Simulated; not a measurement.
in.yaml

```yaml
crystal:
  periodic: [false, false, false]
  atoms:
    - {symbol: As, position_ang: [0.000000, 0.000000, 0.994603]}
    - {symbol: Na, position_ang: [0.000000, 0.000000, -3.957077]}
    - {symbol: H, position_ang: [0.000000, 0.000000, 2.962475]}
basis:
  gaussian: {orbitals: "6-31G*"}
magnetization: {spin_polarized: false, initial_magnetization: 3}
hamiltonian: {pseudopotentials: {relativity: scalar}}
correlation: {method: ccsdt_q, electrons: outside_noble_gas}
output: {forces: true}
```

```sh
$ dft run in.yaml --threads 1 --pin off --events-out ev --progress --plain --max-ram 2393MiB
```

The program prints:

```
821 factors; integrals over basis functions are off by at most 9.8e-8 eV
mean field evaluation 1: about -65748.3272 eV, gradient 7.9e0 eV
mean field evaluation 2: about -65748.3339 eV, gradient 7.9e0 eV
mean field evaluation 4: about -65748.6846 eV, gradient 4.0e-1 eV
mean field evaluation 8: about -65748.6863 eV, gradient 6.2e-2 eV
mean field evaluation 16: about -65748.6799 eV, gradient 4.0e-1 eV
mean field evaluation 32: about -65746.7178 eV, gradient 4.6e-1 eV
mean field evaluation 64: about -65746.6741 eV, gradient 5.0e-4 eV
mean field -65748.68629667 eV, -2416.2196553424 hartree, gradient 1.3e-6 eV, S^2 3.750000; 2 other end points of the search recorded, 0 dependent functions left out
mean field evaluation 96: about -65740.3013 eV, gradient 1.2e1 eV
determinant -65748.68629667 eV, -2416.2196553424 hartree, with singles and doubles -65751.49891545 eV, -2416.3230171762 hartree
determinant -65746.70235193 eV, -2416.1467467179 hartree, with singles and doubles -65749.51961712 eV, -2416.2502793040 hartree
determinant -65746.67406263 eV, -2416.1457071054 hartree, with singles and doubles -65749.49153653 eV, -2416.2492473613 hartree
19 core orbitals not correlated: weight in the atoms' cores, before any rotation towards them, 1.000 or more for the frozen orbitals, at most 0.000 for the correlated occupied ones
reference -65748.68629667 eV, -2416.2196553424 hartree; 5, 2 occupied and 32, 35 virtual orbitals, 821 factors
second order -2.03836488 eV of doubles, -0.07683611 eV of singles
cycle   1  -2.56023848 eV  change   -4.4e-1 eV  update   7.1e-2
cycle   2  -2.85338812 eV  change   -2.9e-1 eV  update   3.7e-2
cycle   3  -2.89419160 eV  change   -4.1e-2 eV  update   1.4e-2
cycle   4  -2.90146260 eV  change   -7.3e-3 eV  update   7.4e-3
cycle   5  -2.90301601 eV  change   -1.6e-3 eV  update   4.0e-3
cycle   6  -2.90375512 eV  change   -7.4e-4 eV  update   2.2e-3
cycle   7  -2.90587813 eV  change   -2.1e-3 eV  update   1.4e-3
cycle   8  -2.90681940 eV  change   -9.4e-4 eV  update   8.0e-4
cycle   9  -2.90636399 eV  change    4.6e-4 eV  update   3.6e-4
cycle  10  -2.90643599 eV  change   -7.2e-5 eV  update   1.3e-4
cycle  11  -2.90653211 eV  change   -9.6e-5 eV  update   5.7e-5
cycle  12  -2.90651943 eV  change    1.3e-5 eV  update   2.8e-5
cycle  13  -2.90652465 eV  change   -5.2e-6 eV  update   1.3e-5
cycle  14  -2.90651631 eV  change    8.3e-6 eV  update   7.5e-6
cycle  15  -2.90651410 eV  change    2.2e-6 eV  update   5.1e-6
cycle  16  -2.90651404 eV  change    5.8e-8 eV  update   3.6e-6
cycle  17  -2.90651431 eV  change   -2.6e-7 eV  update   2.7e-6
cycle  18  -2.90651476 eV  change   -4.5e-7 eV  update   1.4e-6
cycle  19  -2.90651495 eV  change   -1.9e-7 eV  update   7.3e-7
perturbative correction -0.00261017 eV, -0.0000959220 hartree
the calculation of the forces begins
Total energy: -65751.59542179 eV, -2416.3265637186 hartree
Relativity: scalar
Atom 0 at     0.000000     0.000000     0.994603 Å, force     0.000000     0.000000     2.374191 eV/Å
Atom 1 at     0.000000     0.000000    -3.957077 Å, force     0.000000     0.000000     0.009689 eV/Å
Atom 2 at     0.000000     0.000000     2.962475 Å, force    -0.000000     0.000000    -2.383880 eV/Å
Dipole moment:    -0.000000    -0.000000    -0.092665 e Å
```

Forces (eV/Å):
```
As   0.000  0.000  2.374
Na   0.000  0.000  0.010
H    0.000  0.000 -2.384
```

Ran on 1 thread of Arm Neoverse V1, shared host: 77 s wall, 0.82 GiB peak host memory.
